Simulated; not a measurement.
`C=C/C=C\C` → `CC=C1CC1`  (isomerisation)

Computed with an electronic-structure code on PBE0-D4/def2-TZVP structures; ΔE is electronic, products minus reactants. CBS: MP2 limit from def2 TZ/QZ plus the TZ coupled-cluster correction, frozen cores. Functionals use def2-TZVPP. B3LYP here is the variant with VWN-RPA as its local correlation; programs differ in this. One conformer a species, not always the lowest.

`C=C/C=C\C`:

```xyz
13

C    -1.573    1.769    0.733
C    -0.832    0.840    0.130
C     0.211    0.089    0.797
C     0.989   -0.853    0.253
C     0.969   -1.344   -1.152
H    -1.427    2.014    1.781
H    -2.345    2.313    0.203
H    -1.014    0.630   -0.920
H     0.361    0.328    1.847
H     1.728   -1.321    0.900
H     0.783   -2.423   -1.179
H     1.941   -1.186   -1.629
H     0.211   -0.857   -1.764
```

`CC=C1CC1`:

```xyz
13

C     1.258   -0.915   -1.335
C    -0.128   -0.709   -0.823
C    -0.441    0.082    0.182
C     0.014    1.013    1.208
C    -1.462    0.647    1.054
H     1.334   -0.635   -2.390
H     1.978   -0.321   -0.769
H     1.551   -1.967   -1.267
H    -0.928   -1.255   -1.321
H     0.318    2.013    0.913
H     0.541    0.624    2.074
H    -1.906    0.017    1.818
H    -2.129    1.405    0.657
```

(1) Is it downhill or uphill in electronic energy at CCSD(T)/CBS, and by how much? (An estimate is asked.)

(2) What do these levels give: B3LYP-D4, PBE0, MP2/def2-QZVPP, SCS-MP2/def2-QZVPP, HF/CBS(def2), CCSD/CBS(def2)? (Estimate.)

Largest T1 diagnostic among the species: 0.011.

## Answers

(1) Computed: Uphill: ΔE = +79.1 kJ/mol.

(2) The calculation gave: B3LYP-D4 82.2, PBE0 59.1, MP2/def2-QZVPP 69.8, SCS-MP2/def2-QZVPP 75.4, HF/CBS(def2) 87.5, CCSD/CBS(def2) 76.7 kJ/mol.

In def2-TZVPP, CCSD(T) changes the Hartree–Fock value by −8.8 kJ/mol (the triples alone add +2.4 kJ/mol) and MP2 changes it by −17.8 kJ/mol. From PBE to PBE0 (25 % exact exchange), in def2-TZVPP and without D4, ΔE moves by −5.1 kJ/mol.

Wall times of runs on species here (13 atoms): PBE0-D4/def2-TZVPP single point (2 runs), 1.4 to 2.1 s each; B3LYP-D4/def2-TZVPP single point (2 runs), 2.8 to 3.8 s each; PBE0-D4/def2-TZVP relaxation (2 runs), 13 to 19 s each; MP2/def2-QZVPP single point (2 runs), 20 to 24 s each; CCSD(T)/def2-TZVPP single point (2 runs), 45 s to 2.5 min each; PBE0-D4/def2-TZVP vibrational analysis, 2.2 min. They ran on 4 threads of Arm Neoverse V2 or Intel Xeon 6975P-C. The hosts were shared, and the program was a development build.
